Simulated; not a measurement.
A run for the program: R-CCSD(T)/def2-SVPD on C2H6 (SMILES CC) with ghost functions, monomers drawn apart or pushed together.

Input:
```yaml
crystal:
  periodic: [false, false, false]
  atoms:
    - {symbol: C, position_ang: [-0.53414672, 0.50470735, 0.23525862]}
    - {symbol: C, position_ang: [0.64776905, -0.40014254, -0.09892718]}
    - {symbol: H, position_ang: [-1.27095892, 0.50868097, -0.57027818]}
    - {symbol: H, position_ang: [-0.21467143, 1.53766803, 0.38995405]}
    - {symbol: H, position_ang: [-1.03851712, 0.17205003, 1.14417659]}
    - {symbol: H, position_ang: [0.32165146, -1.42784252, -0.26844102]}
    - {symbol: H, position_ang: [1.37466540, -0.42503426, 0.71506768]}
    - {symbol: H, position_ang: [1.16545239, -0.06344294, -0.99935610]}
basis:
  gaussian:
    orbitals: def2-SVPD
    ghost_atoms:
      - {symbol: C, position_ang: [0.96038296, 1.40703527, 3.19844083]}
      - {symbol: I, position_ang: [0.53397052, -0.61081622, 3.82417024]}
      - {symbol: H, position_ang: [1.51441791, 1.88346191, 3.99869960]}
      - {symbol: H, position_ang: [1.54662176, 1.34705970, 2.28910603]}
      - {symbol: H, position_ang: [0.01086125, 1.89857621, 3.02320822]}
magnetization: {spin_polarized: false}
correlation: {method: ccsd_t, electrons: outside_noble_gas}
scf: {lower_state_search: off}
```

It printed:

```
WARN dft: RAYON_NUM_THREADS=1 ignored (pool sized by the plan → 1); use --threads N
Functional definition: HF
these checks for a lower state are left out or cut short: stability, starts, cluster_reference, orbital_swaps, neighbouring_geometries, increment
integrals: 0.51 GiB planned
1427 factors; integrals over basis functions are off by at most 9.8e-4 eV
mean field: 0.39 GiB planned
mean field evaluation 1: about -2153.0467 eV, gradient 2.3e1 eV
mean field evaluation 2: about -2153.0488 eV, gradient 2.3e1 eV
mean field evaluation 4: about -2154.5049 eV, gradient 2.2e0 eV
mean field evaluation 8: about -2154.5230 eV, gradient 2.9e-4 eV
mean field -2154.52295506 eV, -79.1772582102 hartree, gradient 2.0e-6 eV, S^2 0.000000; 0 other end points of the search recorded, 0 dependent functions left out
2 core orbitals not correlated
reference -2154.52295506 eV, -79.1772582102 hartree; 7, 7 occupied and 158, 158 virtual orbitals, 1427 factors
second order -8.59546426 eV of doubles, -0.00000000 eV of singles
coupled cluster: 1.53 GiB planned
cycle   1  -9.29810604 eV  change   -7.0e-1 eV  update   5.7e-2
cycle   2  -9.55148144 eV  change   -2.5e-1 eV  update   1.7e-2
cycle   3  -9.57603962 eV  change   -2.5e-2 eV  update   4.4e-3
cycle   4  -9.57669870 eV  change   -6.6e-4 eV  update   1.2e-3
cycle   5  -9.57672322 eV  change   -2.5e-5 eV  update   3.1e-4
cycle   6  -9.57677804 eV  change   -5.5e-5 eV  update   9.4e-5
cycle   7  -9.57680150 eV  change   -2.3e-5 eV  update   2.2e-5
cycle   8  -9.57680918 eV  change   -7.7e-6 eV  update   6.3e-6
perturbative correction -0.26739785 eV, -0.0098266899 hartree
Total energy: -2164.36716209 eV, -79.5390261461 hartree
Checks for a lower state left out: stability, starts, cluster_reference, orbital_swaps, neighbouring_geometries, increment
```

The calculation finished and met its thresholds.

Cost: roughly 30 core-seconds.
